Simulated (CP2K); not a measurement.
# BPH3Cl (SMILES PBCl) at GFN1-xTB

Aim: the energy change on altering one bond length of BPH3Cl at GFN1-xTB, from 2 runs. Input form: an ASE script.

The results are computed with CP2K 2026.2.

1 further run of the same task is left out (set aside as unsound or not needed).

## (1) Starting point

BPH3Cl has 6 atoms, charge 0, and is taken as a singlet. SMILES: `PBCl`. The coordinates come from a GFN2-xTB relaxation. This is one conformer, not always the lowest.

Bond lengths: P1–B2 1.884 Å, B2–Cl3 1.695 Å, P1–H4 1.380 Å, P1–H5 1.379 Å, B2–H6 1.173 Å. Angles: P1–B2–Cl3 120.0°, P1–B2–H6 120.9°, Cl3–B2–H6 118.6°, B2–P1–H4 100.2°, B2–P1–H5 98.8°, H4–P1–H5 96.0°.

## (2) Energy and gradient at GFN1-xTB

calc.py reads:

```python
import numpy as np
from ase import Atoms
from ase.calculators.cp2k import CP2K

atoms = Atoms(['P', 'B', 'Cl', 'H', 'H', 'H'],
              positions=[(-0.377850, 0.516840, -0.948490),
                         (0.665420, -0.279920, 0.403140),
                         (0.669800, -1.964800, 0.589550),
                         (-1.530850, -0.233270, -0.840970),
                         (-0.846400, 1.603250, -0.239160),
                         (1.419880, 0.357890, 1.035930)])
atoms.set_cell([19.0, 19.6, 18.0])
atoms.center()
inp = """
&FORCE_EVAL
  METHOD QUICKSTEP
  &DFT
    CHARGE 0
    MULTIPLICITY 1
    &QS
      METHOD XTB
      EPS_DEFAULT 1.0E-10
      &XTB
        GFN_TYPE 1
        CHECK_ATOMIC_CHARGES F
      &END XTB
    &END QS
    &POISSON
      PERIODIC NONE
      POISSON_SOLVER ANALYTIC
    &END POISSON
    &SCF
      SCF_GUESS ATOMIC
      EPS_SCF 1.0E-06
      MAX_SCF 40
      &OT ON
        MINIMIZER DIIS
        PRECONDITIONER FULL_SINGLE_INVERSE
      &END OT
      &OUTER_SCF
        EPS_SCF 1.0E-06
        MAX_SCF 8
      &END OUTER_SCF
    &END SCF
    &PRINT
      &MOMENTS
        PERIODIC F
        REFERENCE COM
        MAX_MOMENT 1
      &END MOMENTS
      &MO_CUBES
        NLUMO 5
        NHOMO -1
        WRITE_CUBE F
      &END MO_CUBES
      &HIRSHFELD OFF
      &END HIRSHFELD
    &END PRINT
  &END DFT
  &SUBSYS
  &END SUBSYS
&END FORCE_EVAL
"""
calc = CP2K(command="cp2k.psmp -s", label="job", inp=inp, basis_set=None, basis_set_file=None, potential_file=None, pseudo_potential=None, xc=None, cutoff=None, max_scf=None, charge=None, uks=False,
            force_eval_method=None, print_level="LOW", poisson_solver=None, stress_tensor=False)
atoms.calc = calc
print("E / eV:", round(atoms.get_potential_energy(), 6))
forces = atoms.get_forces()
print(np.array2string(forces, precision=5, suppress_small=True))
print("largest force / (eV/A): %.4f" % np.linalg.norm(forces, axis=1).max())
```

Run with:

```sh
OMP_NUM_THREADS=1 python calc.py
```

The log of the run:

```text
E / eV: -269.527835
[[ 0.09447  0.15948 -0.6    ]
 [-0.36849  1.17339 -0.07886]
 [ 0.06814 -1.53826  0.16995]
 [-0.10091 -0.0925   0.11749]
 [-0.08362  0.09155  0.15562]
 [ 0.39041  0.20634  0.2358 ]]
largest force / (eV/A): 1.5491
```

job.out:

```text
CP2K| version string:                                       CP2K version 2026.2
 CP2K| Input file name                                                   job.inp

 GLOBAL| Basis set file name                                           BASIS_SET
 GLOBAL| Potential file name                                           POTENTIAL
 GLOBAL| Coordinate file name                                      __STD_INPUT__
 GLOBAL| Method name                                                        CP2K
 GLOBAL| Project name                                                        job
 GLOBAL| Run type                                                   ENERGY_FORCE
 GLOBAL| FFT library                                                       FFTW3
 GLOBAL| Diagonalization library                                       ScaLAPACK
 GLOBAL| Global print level                                                  LOW
 GLOBAL| Total number of message passing processes                             1
 GLOBAL| Number of threads for this process                                    1
 GLOBAL| CPU model name                                                  UNKNOWN

 GENERATE|  Preliminary Number of Bonds generated:                             0
 GENERATE|  Achieved consistency in connectivity generation.

 *** WARNING in qs_kind_types.F:2330 :: Information provided in the input ***
 *** file regarding BASIS for KIND <P> will be ignored!                   ***

 *** WARNING in qs_kind_types.F:2330 :: Information provided in the input ***
 *** file regarding BASIS for KIND <B> will be ignored!                   ***

 *** WARNING in qs_kind_types.F:2330 :: Information provided in the input ***
 *** file regarding BASIS for KIND <Cl> will be ignored!                  ***

 *** WARNING in qs_kind_types.F:2330 :: Information provided in the input ***
 *** file regarding BASIS for KIND <H> will be ignored!                   ***

 TOTAL NUMBERS AND MAXIMUM NUMBERS

[... 53 lines left out ...]
  Step     Update method      Time    Convergence         Total energy    Change
[... 7 lines left out ...]
  *** SCF run converged in    11 steps ***
[... 1 line left out ...]
  Core Hamiltonian energy:                                     -9.97286308425233
  Repulsive potential energy:                                   0.06649156887759
  Electronic energy:                                            0.00263813696213
  DFTB3 3rd order energy:                                       0.00059907288628
  Dispersion energy:                                           -0.00183181818205
[... 2 lines left out ...]
  Total energy:                                                -9.90496612370838
[... 1 line left out ...]
  outer SCF iter =    1 RMS gradient =   0.99E-06 energy =         -9.9049661237
  outer SCF loop converged in   1 iterations or   11 steps
[... 1 line left out ...]
 TB_DIPOLE| Dipole type                                             non-periodic
 TB_DIPOLE| Ref. Point [Bohr]      18.48745337      17.56752804      16.82689572
 TB_DIPOLE| Moment [a.u.]          -0.17661593       0.36153146      -0.04634169
 TB_DIPOLE| Moment [Debye]         -0.44891288       0.91892122      -0.11778881
 TB_DIPOLE| Derivative [a.u.]       0.00000000       0.00000000       0.00000000
[... 1 line left out ...]
  Eigenvalues of the occupied subspace spin            1
 ---------------------------------------------
      -0.91717069     -0.73924898     -0.57964274     -0.51926494
      -0.49699128     -0.49112796     -0.48149421     -0.45065808
      -0.40281434
 Fermi Energy [eV] :  -10.961136

 ENERGY| Total FORCE_EVAL ( QS ) energy [hartree]             -9.904966123737701

 -------------------------------------------------------------------------------
 -                                                                             -
 -                                T I M I N G                                  -
 -                                                                             -
 -------------------------------------------------------------------------------
 SUBROUTINE                       CALLS  ASD         SELF TIME        TOTAL TIME
                                MAXIMUM       AVERAGE  MAXIMUM  AVERAGE  MAXIMUM
 CP2K                                 1  1.0    0.079    0.079    0.363    0.363
 qs_forces                            1  2.0    0.000    0.000    0.158    0.158
 qs_energies                          1  3.0    0.000    0.000    0.153    0.153
 scf_env_do_scf                       1  4.0    0.000    0.000    0.140    0.140
 scf_env_do_scf_inner_loop           11  5.0    0.001    0.001    0.127    0.127
 qs_scf_new_mos                      11  6.0    0.000    0.000    0.119    0.119
 qs_scf_loop_do_ot                   11  7.0    0.000    0.000    0.119    0.119
 qs_init_subsys                       1  2.0    0.003    0.003    0.116    0.116
 ot_scf_mini                         11  8.0    0.000    0.000    0.114    0.114
 dbcsr_multiply_generic             267 11.1    0.007    0.007    0.109    0.109
 qs_dispersion_pairpot_init           1  3.0    0.102    0.102    0.102    0.102
 ot_mini                             11  9.0    0.000    0.000    0.080    0.080
 qs_ot_get_derivative                11 10.0    0.000    0.000    0.070    0.070
 qs_ot_get_derivative_taylor         11 11.0    0.000    0.000    0.055    0.055
 make_m2s                           534 12.1    0.003    0.003    0.043    0.043
 -------------------------------------------------------------------------------

 -------------------------------------------------------------------------------
```

It took 1.6 s on 1 thread of Arm Neoverse N1, shared host; peak memory 0.15 GiB.

## (3) The distorted shape, same level

job.py reads:

```python
import numpy as np
from ase import Atoms
from ase.calculators.cp2k import CP2K

atoms = Atoms(['P', 'B', 'Cl', 'H', 'H', 'H'],
              positions=[(-0.302408, 0.580618, -0.885214),
                         (0.740862, -0.216142, 0.466416),
                         (0.745242, -1.901022, 0.652826),
                         (-1.455408, -0.169492, -0.777694),
                         (-0.770958, 1.667028, -0.175884),
                         (1.419880, 0.357890, 1.035930)])
atoms.set_cell([18.9, 19.6, 17.9])
atoms.center()
cp2k_input = """
&FORCE_EVAL
    METHOD QS
    &DFT
        &QS
            METHOD XTB
            EPS_DEFAULT 1.0E-10
            &XTB
                GFN_TYPE 1
                CHECK_ATOMIC_CHARGES F
            &END XTB
        &END QS
        &POISSON
            PERIODIC NONE
            POISSON_SOLVER ANALYTIC
        &END POISSON
        &SCF
            SCF_GUESS ATOMIC
            EPS_SCF 1.0E-06
            MAX_SCF 40
            &OT
                MINIMIZER DIIS
                PRECONDITIONER FULL_SINGLE_INVERSE
            &END OT
            &OUTER_SCF
                EPS_SCF 1.0E-06
                MAX_SCF 8
            &END OUTER_SCF
        &END SCF
        &PRINT
            &MOMENTS
                PERIODIC F
                REFERENCE COM
                MAX_MOMENT 1
            &END MOMENTS
            &MO_CUBES
                NLUMO 5
                NHOMO -1
                WRITE_CUBE F
            &END MO_CUBES
            &HIRSHFELD OFF
            &END HIRSHFELD
        &END PRINT
    &END DFT
    &SUBSYS
    &END SUBSYS
&END FORCE_EVAL
"""
calculator = CP2K(command="cp2k.psmp -s", label="qs", inp=cp2k_input, basis_set=None, basis_set_file=None, potential_file=None, pseudo_potential=None, xc=None, cutoff=None, max_scf=None, charge=None, uks=False,
            force_eval_method=None, print_level="LOW", poisson_solver=None, stress_tensor=False)
atoms.calc = calculator
e = atoms.get_potential_energy()
f = atoms.get_forces()
print(f"energy = {e:.6f} eV")
print("forces (eV/angstrom):")
for s, v in zip(atoms.get_chemical_symbols(), f):
    print(f"{s:2s} {v[0]:10.5f} {v[1]:10.5f} {v[2]:10.5f}")
```

Run with:

```sh
OMP_NUM_THREADS=1 python job.py
```

The log of the run:

```text
energy = -269.263794 eV
forces (eV/angstrom):
P     0.01170    0.11422   -0.65339
B    -2.77174   -0.78304   -2.11538
Cl    0.00953   -1.71713    0.13969
H    -0.11094   -0.07970    0.08982
H    -0.08079    0.09024    0.16325
H     2.94225    2.37541    2.37600
```

qs.out:

```text
CP2K| version string:                                       CP2K version 2026.2
 CP2K| Input file name                                                    qs.inp

 GLOBAL| Basis set file name                                           BASIS_SET
 GLOBAL| Potential file name                                           POTENTIAL
 GLOBAL| Coordinate file name                                      __STD_INPUT__
 GLOBAL| Method name                                                        CP2K
 GLOBAL| Project name                                                         qs
 GLOBAL| Run type                                                   ENERGY_FORCE
 GLOBAL| FFT library                                                       FFTW3
 GLOBAL| Diagonalization library                                       ScaLAPACK
 GLOBAL| Global print level                                                  LOW
 GLOBAL| Total number of message passing processes                             1
 GLOBAL| Number of threads for this process                                    1
 GLOBAL| CPU model name                                                  UNKNOWN

 GENERATE|  Preliminary Number of Bonds generated:                             0
 GENERATE|  Achieved consistency in connectivity generation.

 *** WARNING in qs_kind_types.F:2330 :: Information provided in the input ***
 *** file regarding BASIS for KIND <P> will be ignored!                   ***

 *** WARNING in qs_kind_types.F:2330 :: Information provided in the input ***
 *** file regarding BASIS for KIND <B> will be ignored!                   ***

 *** WARNING in qs_kind_types.F:2330 :: Information provided in the input ***
 *** file regarding BASIS for KIND <Cl> will be ignored!                  ***

 *** WARNING in qs_kind_types.F:2330 :: Information provided in the input ***
 *** file regarding BASIS for KIND <H> will be ignored!                   ***

 TOTAL NUMBERS AND MAXIMUM NUMBERS

[... 53 lines left out ...]
  Step     Update method      Time    Convergence         Total energy    Change
[... 7 lines left out ...]
  *** SCF run converged in    11 steps ***
[... 1 line left out ...]
  Core Hamiltonian energy:                                     -9.98084594464343
  Repulsive potential energy:                                   0.08442613796893
  Electronic energy:                                            0.00243182147228
  DFTB3 3rd order energy:                                       0.00055972126922
  Dispersion energy:                                           -0.00183452055553
[... 2 lines left out ...]
  Total energy:                                                -9.89526278448854
[... 1 line left out ...]
  outer SCF iter =    1 RMS gradient =   0.10E-05 energy =         -9.8952627845
  outer SCF loop converged in   1 iterations or   11 steps
[... 1 line left out ...]
 TB_DIPOLE| Dipole type                                             non-periodic
 TB_DIPOLE| Ref. Point [Bohr]      18.46245907      17.56601449      16.79069493
 TB_DIPOLE| Moment [a.u.]          -0.13424539       0.39574985      -0.01270008
 TB_DIPOLE| Moment [Debye]         -0.34121770       1.00589570      -0.03228038
 TB_DIPOLE| Derivative [a.u.]       0.00000000       0.00000000       0.00000000
[... 1 line left out ...]
  Eigenvalues of the occupied subspace spin            1
 ---------------------------------------------
      -0.91619720     -0.73784227     -0.58417113     -0.51974106
      -0.49614028     -0.49050072     -0.48210373     -0.45019879
      -0.40076745
 Fermi Energy [eV] :  -10.905437

 ENERGY| Total FORCE_EVAL ( QS ) energy [hartree]             -9.895262784517898

 -------------------------------------------------------------------------------
 -                                                                             -
 -                                T I M I N G                                  -
 -                                                                             -
 -------------------------------------------------------------------------------
 SUBROUTINE                       CALLS  ASD         SELF TIME        TOTAL TIME
                                MAXIMUM       AVERAGE  MAXIMUM  AVERAGE  MAXIMUM
 CP2K                                 1  1.0    0.075    0.075    0.344    0.344
 qs_forces                            1  2.0    0.000    0.000    0.148    0.148
 qs_energies                          1  3.0    0.000    0.000    0.146    0.146
 scf_env_do_scf                       1  4.0    0.000    0.000    0.133    0.133
 scf_env_do_scf_inner_loop           11  5.0    0.001    0.001    0.121    0.121
 qs_scf_new_mos                      11  6.0    0.000    0.000    0.113    0.113
 qs_scf_loop_do_ot                   11  7.0    0.000    0.000    0.113    0.113
 qs_init_subsys                       1  2.0    0.004    0.004    0.111    0.111
 ot_scf_mini                         11  8.0    0.000    0.000    0.108    0.108
 dbcsr_multiply_generic             267 11.1    0.007    0.007    0.104    0.104
 qs_dispersion_pairpot_init           1  3.0    0.096    0.096    0.096    0.096
 ot_mini                             11  9.0    0.000    0.000    0.077    0.077
 qs_ot_get_derivative                11 10.0    0.000    0.000    0.068    0.068
 qs_ot_get_derivative_taylor         11 11.0    0.000    0.000    0.052    0.052
 make_m2s                           534 12.1    0.003    0.003    0.043    0.043
 -------------------------------------------------------------------------------

 -------------------------------------------------------------------------------
```

It took 1.6 s on 1 thread of Arm Neoverse N1, shared host; peak memory 0.15 GiB.

## (4) Outcome

Level: GFN1-xTB.

| quantity | value |
| --- | --- |
| first shape: total energy | -9.90497 Eh |
| first shape: dipole moment (from atomic charges alone) | 1.03 D |
| first shape: HOMO energy | -10.96 eV |
| first shape: dispersion energy | -4.81 kJ/mol |
| distorted shape: total energy | -9.89526 Eh |
| distorted shape: dipole moment (from atomic charges alone) | 1.06 D |
| distorted shape: HOMO energy | -10.91 eV |
| distorted shape: dispersion energy | -4.82 kJ/mol |
| energy change with the B2–H6 bond shortened from 1.173 to 1.056 Å | 0.264 eV |

What this shows: With the B2–H6 bond shortened from 1.173 to 1.056 Å the energy rises by 0.26 eV (25.5 kJ/mol). The first shape isn't relaxed at this level, so the change isn't measured from a minimum. The dipole (first shape) comes from point charges on the atoms alone, without atomic dipoles, so it is partial. The dipole (distorted shape) comes from point charges on the atoms alone, without atomic dipoles, so it is partial.
